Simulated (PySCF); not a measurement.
**`InChI=1S/C3H3N/c1-3-4-2/h3H,1H2`**

Geometry:
```tsv
atom	x (Å)	y (Å)	z (Å)
C1	2.453	-0.296	0.117
N2	1.340	0.054	0.084
C3	0.051	0.474	0.050
C4	-0.970	-0.358	-0.102
H5	-0.069	1.545	0.158
H6	-1.981	0.004	-0.123
H7	-0.820	-1.419	-0.210
```

The calculation used TDDFT B3LYP/def2-SVPD excited states, vertical, gas phase in PySCF 2.14.0. Geometry: GFN2-xTB.

Question: How strongly do the lowest singlets absorb one photon, and two photons of half the energy?

Answer: δ for parallel linear polarisation; σ at the peak of a Lorentzian of half width 0.1 eV, single beam; Ω is circular over linear.
```
state  E (eV)      f  photon λ (nm)  δ (au)  σ (GM)     Ω                                main
   S1    6.12  0.020            405     9.7    0.13  1.50                    HOMO−1→LUMO 1.00
   S2    6.39  0.382            388    5.18    0.08  1.43                      HOMO→LUMO 0.91
   S3    6.68  0.002            371    1.94    0.03  1.50  HOMO→LUMO+1 0.79, HOMO−2→LUMO 0.17
   S4    6.79  0.001            365    0.69    0.01  1.50  HOMO−2→LUMO 0.81, HOMO→LUMO+1 0.17
   S5    7.66  0.027            324    36.7    0.79  1.50                    HOMO→LUMO+2 0.95
```

Among these, the strongest one-photon state is S2, the strongest two-photon state S5, with a dipole change of 2.9 D (relaxed, norm of the difference vector).

Timing: the PySCF run behind this (7 atoms in its input) needed 7 s (wall time) on one thread of Arm Neoverse V1. The host was shared with other jobs, which can slow a run.
